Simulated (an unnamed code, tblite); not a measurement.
Polycrystal shear modulus (GPa) of solids drawn from the class of tetrahedrally bonded semiconductors and semimetals, at two levels: GFN2-xTB tight binding with its D4 term, in tblite, supercell at the zone centre, Fermi filling at 1000 K (free energies), no spin polarisation (tblite), and r²SCAN (PAW; the unnamed code).

| solid | GFN2-xTB | r²SCAN | shift (%) |
|---|---|---|---|
| zinc-blende CuI | 12.2 | 15.8 | +30 |
| zinc-blende InAs | 11.1 | 28.9 | +160 |
| zinc-blende InP | 10.9 | 34.3 | +215 |
| wurtzite BN (high-pressure phase) | 346 | 405 | +17.1 |
| zinc-blende ZnS | 25.7 | 35.8 | +39 |
| 2H-SiC | 114 | 201 | +76 |
| zinc-blende ZnSe | 18.5 | 30.1 | +63 |
| zinc-blende CdSe | 8.28 | 15.3 | +85 |
| cubic BN | 342 | 404 | +18.1 |
| zinc-blende BAs | 95.7 | 137 | +43 |

The shifts run from +17.1 % to +215 %, with a median of +53 %.

Of 10 rows, r²SCAN is the larger in 10 and the smaller in 0.

The unnamed code's runs of these crystals have no spin polarisation.

Spin–orbit coupling is left out, also for the solids with elements from indium on (zinc-blende CuI, zinc-blende InAs, zinc-blende InP); its size isn't shown.

Each level is taken at its own relaxed cell, except GFN2-xTB's zinc-blende CuI, which was run at a set cell that wasn't relaxed at that level, so its shift also holds the effect of that cell. Caveats: the method was fitted mainly to molecules (GFN2-xTB: zinc-blende CuI, zinc-blende InAs, zinc-blende InP, wurtzite BN, zinc-blende ZnS, 2H-SiC and 4 more); the run uses a supercell at the zone centre in place of a k mesh (GFN2-xTB: zinc-blende CuI, zinc-blende InAs, zinc-blende InP, wurtzite BN, zinc-blende ZnS, 2H-SiC and 4 more). The unnamed code's density-functional and Hartree–Fock values are scalar-relativistic unless marked +SOC, with PAW data made under PBE.
